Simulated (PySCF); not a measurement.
Delta-SCF ions had no search for a lower state. Excitations are Tamm–Dancoff values on a coarser integration grid. The basis has no diffuse functions, so Rydberg states are missing or too high.

C$_{3}$H$_{7}$Cl, SMILES `CCCCl` (C–C–C–Cl torsion 180°) (charge 0, multiplicity 1)

Method: ωB97X-D3(BJ)/def2-TZVP // PBE0-D3(BJ)/def2-TZVP run with PySCF 2.14.0.

The HOMO comes out as -10.82 eV, the dipole moment comes out as 0.449 e·Å and the HOMO–LUMO gap is 13.52 eV. The LUMO is 2.70 eV. The S1 excitation (TDA) is 7.79 eV, the S1 oscillator strength is 0.000 and the T1 excitation (TDA) is 6.97 eV. The S1–T1 gap (TDA) is 0.82 eV and the vertical ionisation energy (Delta-SCF) is 10.99 eV. The total energy is -578.8755 Ha and the cost comes out as very roughly 4 core-minutes.

```xyz
11

C      1.2932     0.1125     0.3179
C      0.0723    -0.4047    -0.4259
C     -1.1931     0.2446     0.0827
Cl    -2.6380    -0.3514    -0.7803
H      1.2248    -0.0957     1.3890
H      2.2044    -0.3600    -0.0537
H      1.4061     1.1930     0.1954
H     -0.0123    -1.4888    -0.3114
H      0.1679    -0.2085    -1.4973
H     -1.1718     1.3258    -0.0568
H     -1.3537     0.0333     1.1404
```
Charge 0, spin multiplicity 1.
